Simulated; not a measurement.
Reading a saddle point

A first-order saddle point of CH6ClSi, doublet, PBE0-D4/def2-TZVP, with one imaginary mode of 1074i cm⁻¹:

```csv
atom,x (Å),y (Å),z (Å)
H1,-0.0141,-0.1170,0.0969
C2,-1.1784,-1.1485,0.1147
Cl3,-2.2435,-0.7104,-1.1621
Si4,1.1568,1.0089,-0.0017
H5,-1.5986,-0.9952,1.1024
H6,-0.6537,-2.0811,-0.0595
H7,1.9339,0.7997,-1.2518
H8,2.0609,0.8841,1.1730
H9,0.5366,2.3596,-0.0117
```

Computed with an electronic-structure code (basis: def2-TZVPP and def2-QZVPP); correlated methods freeze the cores; orbitals are unrestricted. Extrapolation: Hartree–Fock as exp(−7.88 √X), correlation as X^−2.97.

**Question.** Which contacts change along the imaginary mode, and what lies on either side? (Judge from chemistry; the calculation decides.)

**Answer.** By the calculation: The step is CH₃Cl ([CH3][Cl]) + SiH₃ → CH₂Cl ([CH2][Cl]) + SiH₄, with the molecules in contact on both sides. Shortening one way: H1–Si4; lengthening the same way: H1–C2.
| pair | one side (Å) | saddle (Å) | other side (Å) |
| --- | --- | --- | --- |
| H1–Si4 | 3.35 | 1.63 | 1.48 |
| H1–C2 | 1.09 | 1.56 | 3.25 |

**Question.** Which side is lower, and how far does the saddle lie above each? (To be estimated.)

**Answer.** Computed: The side with H1–C2 short is lower by 10.65 kcal/mol; the saddle lies 22.30 kcal/mol above it and 11.66 kcal/mol above the other (CCSD(T) at an estimated basis limit (MP2 extrapolated from triple and quadruple zeta, plus CCSD(T) − MP2 in triple zeta); electronic energies).

The T1 diagnostic stays at or below 0.016. ⟨S²⟩ of the unrestricted Hartree–Fock references: 0.75 to 0.78 (a pure state has 0.75). The end structure is not quite a true minimum (one mode of 26i cm⁻¹).

Radical steps of this kind take place in plasma deposition and etching.

Labels in which every atom is bracketed show which atoms are joined, not bond orders.

For scale, one of the runs: CCSD(T)/def2-TZVPP, 199 basis functions, launched by `dft run in.yaml --threads 4 --pin off --events-out ev --progress --plain --max-ram 9574MiB`. The run took 120 s on 4 CPU threads of an Arm Neoverse V1 (shared host), with 5.7 GiB of host memory at its peak.
